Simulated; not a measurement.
System: 1T (CdI2-type) VSe₂ (undistorted form, which takes a superstructure on cooling). Method: LDA (plane waves, PAW).

Rigid layers of the crystal as relaxed at this level are moved apart or together:

```
run   k mesh  layer repeat (Å)  energy against free layers (meV/Å²)  gap on the mesh (eV)
---  -------  ----------------  -----------------------------------  --------------------
1    12×12×6               5.8                               -17.98                 0.000
2    12×12×6              5.95                               -18.60                 0.000
3    12×12×6               6.1                               -18.10                 0.000
4    12×12×6               6.3                               -16.35                 0.000
5    12×12×6               6.6                               -12.86                 0.000
6    12×12×6               7.1                                -7.38                 0.000
7    12×12×4               8.1                                -1.68                 0.000
8    12×12×4              10.1                                -0.03                 0.000
```

The lowest energy of these points lies at a layer repeat of 5.95 Å.

All runs are non-magnetic (no spin polarisation), though density functionals can make VSe₂ layers ferromagnetic. Spin–orbit coupling is not included.

Note: LDA has no dispersion term either, though it tends to give short spacings of layers, chains or molecules.

The program is a code for electronic structure.
